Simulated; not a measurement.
Input:

Input:
```yaml
crystal:
  periodic: [false, false, false]
  atoms:
    - {symbol: O, position_ang: [-0.00000000, -0.00000000, -0.99326010]}
    - {symbol: S, position_ang: [0.00000000, 0.00000000, 0.49663005]}
basis:
  gaussian:
    orbitals: def2-TZVPD
hamiltonian:
  xc: {name: PBE0}
total_charge: 1
magnetization: {spin_polarized: true, initial_magnetization: 3}
```

Problem. What final total energy does it print?

Solution. -472.68619 Eh (PBE0/def2-TZVPD). The basis has 86 functions.
